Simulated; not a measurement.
## Band gap of rhombohedral A7 Bi at several levels of theory

No measured gap is used here.

```tsv
level (code)	value (eV)	cell (Å³/atom)
LDA+SOC	0.00	35.38
BLYP	0.00	35.38
PBEsol+SOC	0.00	35.38
r²SCAN+SOC	0.00	35.38
B3LYP (VWN-RPA form)	0.38	41.64
PBE0	0.00	35.38
Hartree–Fock	4.73	63.46
```

Computed values are for a static lattice. Levels without +SOC have no spin–orbit coupling; where heavier elements are present it shifts gaps, mostly down, and can invert bands. A gap of zero means that the bands touch or overlap; how far they overlap is not shown.  B3LYP (VWN-RPA form), Hartree–Fock: the cell comes from a level without a dispersion term, which matters for the spacing of layers, chains or molecules. PBE0: the run warned that the count of filled bands differs between k points. Values are at the measured cell; B3LYP (VWN-RPA form) and Hartree–Fock are at their own relaxed cells, which are much larger, so their gaps differ from the other rows by the cell as well as by the level. These two gaps are read on an 8×8×8 k mesh, and the true band edges may lie between its points. Cutoffs and k meshes differ between the levels. The program's density-functional and Hartree–Fock values are scalar-relativistic unless marked +SOC, with PAW data made under PBE.

The program is a quantum-chemistry and plane-wave code.
